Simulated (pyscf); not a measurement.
# Substitution at C: H₃C–CH₂–C≡N + H atom (H•) → acetonitrile (H₃C–C≡N) + methyl (CH₃•)

Gas phase, doublet surface, charge 0. Bonds broken: C3–C4. Bonds formed: C3–H6. Structures and frequencies: ωB97X-D3(BJ)/def2-SVP in PySCF.

Transition state (Å):

```xyz
10

C      0.3607     0.0924    -0.8753
N      0.7788     0.8097    -1.6794
C     -0.1893    -0.7881     0.1677
C     -1.1014     0.1625     1.3248
H      0.1566    -1.8566    -0.1030
H      0.6612    -0.7857     1.0118
H     -1.2676    -1.0878    -0.2599
H     -1.4764    -0.5537     2.0678
H     -0.4186     0.8912     1.7856
H     -1.9298     0.6515     0.7918
```

One imaginary mode, 962i cm⁻¹; descent along it reached the two sides named.

```json
[
 {"bond": "C3–C4", "change": "breaks", "reactant side (Å)": "1.533", "saddle": "1.753", "product side": "3.6"},
 {"bond": "C3–H6", "change": "forms", "reactant side (Å)": "3.7", "saddle": "1.198", "product side": "1.098"}
]
```

Electronic energies relative to the separated reactants (kJ/mol):

```
level                   barrier  reaction energy  reverse barrier
----------------------  -------  ---------------  ---------------
ωB97X-D3(BJ)/def2-TZVP    222.6            -48.7            271.3
PBE/def2-TZVP             183.2            -49.3            232.5
r²SCAN/def2-TZVP          189.0            -70.2            259.2
B3LYP-D3(BJ)/def2-TZVP    197.8            -66.5            264.3
PBE0-D3(BJ)/def2-TZVP     203.5            -48.4            251.9
M06-2X/def2-TZVP          221.2            -50.7            271.9
ωB97M-D3(BJ)/def2-TZVP    215.1            -53.5            268.5
HF/def2-TZVP              306.7            -76.3            383.0
```

With ωB97M-D3(BJ)/def2-TZVP energies and thermal terms (ideal gas, 1 atm, RRHO with modes under 100 cm⁻¹ raised to 100, one conformer, R ln 2 for rigid chiral ones), in kJ/mol:

| T (K) | ΔH‡ | ΔG‡ | ΔH | ΔG |
|---|---|---|---|---|
| 298 | 207.2 | 236.4 | -50.8 | -62.4 |
| 600 | 204.8 | 267.2 | -52.6 | -73.7 |
| 900 | 203.7 | 298.6 | -56.4 | -83.5 |
| 1200 | 203.2 | 330.3 | -60.9 | -91.9 |

The same reactants have a lower exit, to H₃C–CH₂–C•=NH (barrier +35.3 kJ/mol at ωB97M-D3(BJ), against +215.1 kJ/mol here). One saddle was located; it need not be the lowest between these sides. The angle at the attacked C is 84°: a side-on saddle, likely not the lowest.
